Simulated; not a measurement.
System: cubic perovskite KNbO3 (cubic high-temperature phase). Method: HSE06 (PAW).

Run with plane-wave cutoff 460 eV, 6×6×6 k mesh, Fermi–Dirac smearing 0.01 eV, no spin polarisation, scalar-relativistic PAW data made under PBE.

The cell has the measured lattice: a = 4.020 Å, b = 4.020 Å, c = 4.020 Å, α = 90.00°, β = 90.00°, γ = 90.00°.

Give the computed band gap and smallest direct gap on the k points sampled.


- band gap: 2.78 eV (on the SCF k mesh)
- smallest direct gap on the k points sampled: 3.48 eV

Note: held by symmetry at 0 K, a high-temperature phase can be a saddle point; cell and atoms aren't relaxed at this level (pressure -5.5 GPa).

Spin–orbit coupling is not included.

Computed values are for the static lattice.

The result took very roughly 2.6 core-minutes.
